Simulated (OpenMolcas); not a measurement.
# doublet PH+, step by step

Aim: the energy (ROHF/pcseg-0), then a single-point energy (CASSCF(3,3)/pcseg-0), then the energy (CASPT2(3,3)/pcseg-0), then a single-point energy (SC-NEVPT2(3,3)/pcseg-0), then the energy (MRCI(3,3)/pcseg-0) of doublet PH+. 

The results are computed with OpenMolcas 26.06.

1 further run of the same task is left out (set aside as unsound or not needed).

## Step 1: The structure to begin with

The species is PH+ (2 atoms), meant as a doublet with charge +1. SMILES of the parent species: `[PH]`. Geometry: relaxed at PBE0-D4/def2-TZVP. That shape belongs to the parent species and isn't relaxed for this state.

Bond lengths: P1–H2 1.428 Å.

## Step 2: A single-point energy at ROHF/pcseg-0 (run 1)

step1.input

```
* HP Hartree-Fock

&GATEWAY
 BasLib=$CurrDir
 Coord
 2
 angstrom
 P        0.000000       0.000000      -0.014610
 H        0.000000       0.000000       1.413680
 Basis=pcseg-0
 Group=NoSym

&SEWARD

&SCF
 UHF
 Charge=1
 Spin=2
 Scramble=0.25
 PrOrbitals=1 1

&RASSCF
 FileOrb=$Project.UnaOrb
 Spin=2
 Nactel=1 0 0
 Inactive=7
 Ras2=1
 OutOrbitals=Canonical
 OrbListing=Nothing
```

The basis set pcseg-0 is read from a file made from the Basis Set Exchange's data (not shown).

Run with:

```
export MOLCAS_MEM=1860
pymolcas step1.input > step1.log
```

The log of the run (excerpt; [...] marks lines left out):

```text
--- Start Module: gateway ---
[...]
--- Stop Module: gateway /rc=_RC_ALL_IS_WELL_ ---
[...]
      Basis functions           15
[...]
--- Start Module: scf ---
[...]
       Convergence after  22 Iterations
[...]
::    Total SCF energy                               -340.4782158757
[...]
      Total spin, S                                     0.5014200858
[...]
--- Stop Module: scf /rc=_RC_ALL_IS_WELL_ ---
[...]
--- Start Module: rasscf ---
[...]
      Number of active orbitals                  1
[...]
      Spin quantum number                      0.5
[...]
      Active orbitals                            1
[...]
      Number of CSFs                             1
[...]
      Number of root(s) required                 1
[...]
      Convergence after  5 iterations
[...]
      printout of CI-coefficients larger than  0.05 for root  1
      energy=    -340.477530
      conf/sym  1     Coeff  Weight
             1  u   1.00000 1.00000
      Natural orbitals and occupation numbers for root  1
      sym 1:   1.000000
      ************************************************************************************************************************
      *                                                    Final results                                                     *
[...]
::    RASSCF root number  1 Total energy:   -340.47752983
[...]
      Total electronic charge=   15.000000
      Total            charge=    1.000000
[...]
      Dipole Moment (debye):
      Origin of the operator (angstrom)=    0.0000    0.0000    0.0304
                   X=  1.0195E-05               Y= -3.7543E-06               Z=  1.6242E+00           Total=  1.6242E+00
      Center of Charge (angstrom)
[...]
--- Stop Module: rasscf /rc=_RC_ALL_IS_WELL_ ---
[...]
```

It took 7.2 s on 1 thread of AMD EPYC, shared host; peak memory 0.37 GiB.

## Step 3: A single-point energy at CASSCF(3,3)/pcseg-0 (run 2)

step2.input

```
>>> EXPORT MOLCAS_PRINT=2

&GATEWAY
  BasLib
  $CurrDir
  Coord
  2
  angstrom
  P        0.000000       0.000000      -0.014610
  H        0.000000       0.000000       1.413680
  Basis
  pcseg-0
  Group
  NoSym

&SEWARD

&RASSCF
  FileOrb
  $CurrDir/step1.RasOrb
  Spin
  2
  Nactel
  3 0 0
  Inactive
  6
  Ras2
  3
  OrbListing
  Nothing
```

The basis set pcseg-0 is read from a file made from the Basis Set Exchange's data (not shown).

Run with:

```
export MOLCAS_MEM=1860
pymolcas step2.input > step2.log
```

The log of the run (excerpt; [...] marks lines left out):

```text
--- Start Module: gateway ---
[...]
--- Stop Module: gateway /rc=_RC_ALL_IS_WELL_ ---
--- Start Module: seward ---
[...]
      Basis functions           15
--- Stop Module: seward /rc=_RC_ALL_IS_WELL_ ---
[...]
--- Start Module: rasscf ---
[...]
      Number of active orbitals                  3
[...]
      Spin quantum number                      0.5
[...]
      Active orbitals                            3
[...]
      Number of CSFs                             8
[...]
      Number of root(s) required                 1
[...]
      Convergence after 11 iterations
[...]
      printout of CI-coefficients larger than  0.05 for root  1
      energy=    -340.491059
      conf/sym  111     Coeff  Weight
             1  2u0  -0.99094 0.98197
             8  0u2  -0.13429 0.01803
      Natural orbitals and occupation numbers for root  1
      sym 1:   1.963931   1.000000   0.036069
      ************************************************************************************************************************
      *                                                    Final results                                                     *
[...]
::    RASSCF root number  1 Total energy:   -340.49105906
[...]
      Total electronic charge=   15.000000
      Total            charge=    1.000000
[...]
      Dipole Moment (debye):
      Origin of the operator (angstrom)=    0.0000    0.0000    0.0304
                   X=  1.0757E-08               Y= -6.4123E-09               Z=  1.5080E+00           Total=  1.5080E+00
      Center of Charge (angstrom)
[...]
--- Stop Module: rasscf /rc=_RC_ALL_IS_WELL_ ---
[...]
```

Run time: 5.1 s. Hardware: 1 thread of AMD EPYC, shared host; peak memory 0.37 GiB.

## Step 4: A single-point energy at CASPT2(3,3)/pcseg-0 (run 3)

step3.inp

```
* HP CASPT2

&gateway
  baslib=$CurrDir
  coord
  2
  angstrom
  P        0.000000       0.000000      -0.014610
  H        0.000000       0.000000       1.413680
  basis=pcseg-0
  group=NoSym

&seward

&rasscf
  fileorb=$CurrDir/step2.RasOrb
  spin=2
  nactel=3 0 0
  inactive=6
  ras2=3
  orblisting=Nothing

&caspt2
  imaginary=0.1
  frozen=5
```

The basis set pcseg-0 is read from a file made from the Basis Set Exchange's data (not shown).

Run with:

```
export MOLCAS_MEM=1860
pymolcas step3.inp > step3.log
```

The log of the run (excerpt; [...] marks lines left out):

```text
--- Start Module: gateway ---
[...]
--- Stop Module: gateway /rc=_RC_ALL_IS_WELL_ ---
[...]
      Basis functions           15
[...]
--- Start Module: rasscf ---
[...]
      Number of active orbitals                  3
[...]
      Spin quantum number                      0.5
[...]
      Active orbitals                            3
[...]
      Number of CSFs                             8
[...]
      Number of root(s) required                 1
[...]
      Convergence after  4 iterations
[...]
      printout of CI-coefficients larger than  0.05 for root  1
      energy=    -340.491059
      conf/sym  111     Coeff  Weight
             1  2u0  -0.99094 0.98197
             8  0u2  -0.13429 0.01803
      Natural orbitals and occupation numbers for root  1
      sym 1:   1.963931   1.000000   0.036069
      ************************************************************************************************************************
      *                                                    Final results                                                     *
[...]
::    RASSCF root number  1 Total energy:   -340.49105906
[...]
      Total electronic charge=   15.000000
      Total            charge=    1.000000
[...]
      Dipole Moment (debye):
      Origin of the operator (angstrom)=    0.0000    0.0000    0.0304
                   X=  2.8413E-09               Y= -2.5855E-09               Z=  1.5080E+00           Total=  1.5080E+00
      Center of Charge (angstrom)
[...]
--- Stop Module: rasscf /rc=_RC_ALL_IS_WELL_ ---
[...]
--- Start Module: caspt2 ---
[...]
 ###    WARNING: User changed nr of frozen orbitals.                         ###
 ###############################################################################
[...]
      E2 (Variational):          -0.0254466767
      Total energy:            -340.5165057399
[...]
      Reference weight:           0.98808
[...]
::    CASPT2 Root  1     Total energy:   -340.51650574
[...]
--- Stop Module: caspt2 /rc=_RC_ALL_IS_WELL_ ---
[...]
```

Wall time 5.7 s (1 thread of AMD EPYC, shared host); peak memory 0.37 GiB.

## Step 5: The energy at SC-NEVPT2(3,3)/pcseg-0 (run 4)

step4.inp

```
&GATEWAY
BasLib
$CurrDir
Coord
2
angstrom
P        0.000000       0.000000      -0.014610
H        0.000000       0.000000       1.413680
Basis
pcseg-0
Group
NoSym
&SEWARD
&RASSCF
FileOrb
$CurrDir/step2.RasOrb
Spin
2
Nactel
3 0 0
Inactive
6
Ras2
3
OrbListing
Nothing
&CASPT2
SC-NEVPT2
Frozen
5
```

The basis set pcseg-0 is read from a file made from the Basis Set Exchange's data (not shown).

Run with:

```
export MOLCAS_MEM=1860
pymolcas step4.inp > step4.log
```

The log of the run (excerpt; [...] marks lines left out):

```text
--- Start Module: gateway ---
[...]
--- Stop Module: gateway /rc=_RC_ALL_IS_WELL_ ---
[...]
      Basis functions           15
[...]
--- Start Module: rasscf ---
[...]
      Number of active orbitals                  3
[...]
      Spin quantum number                      0.5
[...]
      Active orbitals                            3
[...]
      Number of CSFs                             8
[...]
      Number of root(s) required                 1
[...]
      Convergence after  4 iterations
[...]
      printout of CI-coefficients larger than  0.05 for root  1
      energy=    -340.491059
      conf/sym  111     Coeff  Weight
             1  2u0  -0.99094 0.98197
             8  0u2  -0.13429 0.01803
      Natural orbitals and occupation numbers for root  1
      sym 1:   1.963931   1.000000   0.036069
      ************************************************************************************************************************
      *                                                    Final results                                                     *
[...]
::    RASSCF root number  1 Total energy:   -340.49105906
[...]
      Total electronic charge=   15.000000
      Total            charge=    1.000000
[...]
      Dipole Moment (debye):
      Origin of the operator (angstrom)=    0.0000    0.0000    0.0304
                   X=  2.8413E-09               Y= -2.5855E-09               Z=  1.5080E+00           Total=  1.5080E+00
      Center of Charge (angstrom)
[...]
--- Stop Module: rasscf /rc=_RC_ALL_IS_WELL_ ---
[...]
--- Start Module: caspt2 ---
[...]
 ###    WARNING: User changed nr of frozen orbitals.                         ###
 ###############################################################################
[...]
      E2 (Variational):          -0.0242568754
[...]
      E2 (Variational):          -0.0242484413
      Total energy:            -340.5153075045
[...]
      Reference weight:           0.98905
[...]
::    SC-NEVPT2 Root  1     Total energy:   -340.51530750
[...]
--- Stop Module: caspt2 /rc=_RC_ALL_IS_WELL_ ---
[...]
```

It took 5.4 s on 1 thread of AMD EPYC, shared host; peak memory 0.37 GiB.

## Step 6: The energy at MRCI(3,3)/pcseg-0 (run 5)

step5.inp

```
>>> EXPORT MOLCAS_PRINT=2
&GATEWAY
BasLib
$CurrDir
Coord
2
angstrom
P        0.000000       0.000000      -0.014610
H        0.000000       0.000000       1.413680
Basis
pcseg-0
Group
NoSym
&SEWARD
&RASSCF
FileOrb
$CurrDir/step2.RasOrb
Spin
2
Nactel
3 0 0
Inactive
6
Ras2
3
OrbListing
Nothing
&MOTRA
LumOrb
Frozen
5
&GUGA
Electrons
5
Spin
2
Inactive
1
Active
3
CIAll
1
&MRCI
SDCI
```

The basis set pcseg-0 is read from a file made from the Basis Set Exchange's data (not shown).

Run with:

```
export MOLCAS_MEM=1860
pymolcas step5.inp > step5.log
```

The log of the run (excerpt; [...] marks lines left out):

```text
--- Start Module: gateway ---
[...]
--- Stop Module: gateway /rc=_RC_ALL_IS_WELL_ ---
[...]
      Basis functions           15
[...]
      Number of active orbitals                  3
[...]
      Spin quantum number                      0.5
[...]
      Active orbitals                            3
[...]
      Number of CSFs                             8
[...]
      Number of root(s) required                 1
[...]
      Convergence after  4 iterations
[...]
      printout of CI-coefficients larger than  0.05 for root  1
      energy=    -340.491059
      conf/sym  111     Coeff  Weight
             1  2u0  -0.99094 0.98197
             8  0u2  -0.13429 0.01803
      Natural orbitals and occupation numbers for root  1
      sym 1:   1.963931   1.000000   0.036069
      ************************************************************************************************************************
      *                                                    Final results                                                     *
[...]
::    RASSCF root number  1 Total energy:   -340.49105906
[...]
      Dipole Moment (debye):
      Origin of the operator (angstrom)=    0.0000    0.0000    0.0304
                   X=  2.8413E-09               Y= -2.5855E-09               Z=  1.5080E+00           Total=  1.5080E+00
      Center of Charge (angstrom)
[...]
      *** WARNING: Default frozen orbitals is overwritten by user input.
      *** Default values:   5
[...]
--- Start Module: guga ---
[...]
--- Stop Module: guga /rc=_RC_ALL_IS_WELL_ ---
--- Start Module: mrci ---
[...]
       (But an ACPF correction will be computed)
       USE THE DEFAULT ACPF G-VALUE GFAC=  0.40000000000000002
[...]
                      CI ENERGY:  -340.52607870
[...]
                ACPF CORRECTION:    -0.00052755
[...]
      Total electronic charge=   15.000000
      Total            charge=    1.000000
[...]
     ACPF CORRECTION:     -0.00052755
[...]
  CI State   1     Total energy:   -340.52607870     QDav:     -0.00088816     QACPF:     -0.00052755
[...]
--- Stop Module: mrci /rc=_RC_ALL_IS_WELL_ ---
[...]
```

It took 6 s on 1 thread of AMD EPYC, shared host; peak memory 0.37 GiB.

## Step 7: Results

| quantity | value |
| --- | --- |
| run 1, ROHF/pcseg-0: total energy | -340.47753 Eh |
| run 2, CASSCF(3,3)/pcseg-0: total energy | -340.49106 Eh |
| run 3, CASPT2(3,3)/pcseg-0: total energy | -340.51651 Eh |
| run 4, SC-NEVPT2(3,3)/pcseg-0: total energy | -340.51531 Eh |
| run 5, MRCI(3,3)/pcseg-0: total energy | -340.52608 Eh |
